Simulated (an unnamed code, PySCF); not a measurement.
Wanted: the gas-phase enthalpy of formation of O=Cc1cscn1 [1,3-thiazole-4-carbaldehyde] at 298 K. Reaction (SMILES): O=Cc1cscn1 [1,3-thiazole-4-carbaldehyde] + 5 C (CH4) + N (NH3) + S (H2S) -> C=C (C2H4) + C=N (CH3N) + C=O (CH2O) + CC (C2H6) + CN (CH5N) + 2 CS (CH4S) [methanethiol]; bond separation energy.

Each molecule is optimised on its own at B3LYP-D3(BJ)/def2-TZVP (unnamed code), one conformer each, not searched for the lowest. Correlated levels leave the core frozen unless marked. Open shells are spin-unrestricted. Spin-orbit coupling is left out. Non-relativistic. Basis-set limits of correlation are two-point, X^-3; Hartree-Fock from the larger set. The bracket is a focal-point correction in the basis named. Unstable Hartree-Fock reference: O=Cc1cscn1. Thermal terms are rigid-rotor harmonic-oscillator values from B3LYP-D3(BJ) frequencies (PySCF) at 298.15 K and 1 atm. 1 Eh = 627.5095 kcal/mol. PBE is always shown; the other two functionals were drawn at random. The atomisation route leaves out scalar relativity and anharmonic zero-point terms, the atoms' spin-orbit terms, and in the frozen-core level the core correlation. Atomic data: G2/97 table in ASE.

Tabulated enthalpies of formation of the partners: C (CH4) -17.8 kcal/mol, ATcT 1.112; C=C (C2H4) 12.6 kcal/mol, ATcT 1.112; C=N (CH3N) 21.2 kcal/mol, ATcT 1.112; C=O (CH2O) -26.1 kcal/mol, ATcT 1.112; CC (C2H6) -20.0 kcal/mol, ATcT 1.112; CN (CH5N) -5.0 kcal/mol, ATcT 1.112; CS (CH4S) -5.5 kcal/mol, G2/97 table; N (NH3) -10.9 kcal/mol, ATcT 1.112; S (H2S) -4.9 kcal/mol, G2/97 table. G2/97 and CRC values are older and not checked against later work.

```csv
level,computed ΔH of the reaction (kcal/mol),ΔHf by atomisation and measured atoms (kcal/mol)
PBE/def2-TZVPD (unnamed code),73.2,-48.8
B3LYP-D3(BJ)/def2-TZVPD (unnamed code + dftd3),68.1,5.2
wB97M-V/def2-TZVPD (unnamed code),66.2,2.4
"RI-MP2/CBS(cc-pV(T+d)Z,cc-pV(Q+d)Z)+[CCSD(T)-MP2]/cc-pV(T+d)Z (unnamed code)",67.3,10.7
```

### Question
Derive ΔHf from the reaction at each level, and compare how far the levels part by the two routes.

### Answer

The partners sum to 76.5 kcal/mol (products minus other reactants), so ΔHf = (76.5 - ΔH):
- PBE/def2-TZVPD: 3.3
- B3LYP-D3(BJ)/def2-TZVPD: 8.4
- wB97M-V/def2-TZVPD: 10.3
- RI-MP2/CBS(cc-pV(T+d)Z,cc-pV(Q+d)Z)+[CCSD(T)-MP2]/cc-pV(T+d)Z: 9.2
All levels span 7.0 kcal/mol by the reaction and 59.5 by atomisation; without PBE they span 1.9 and 8.3. The target has no sound value in the tables used.
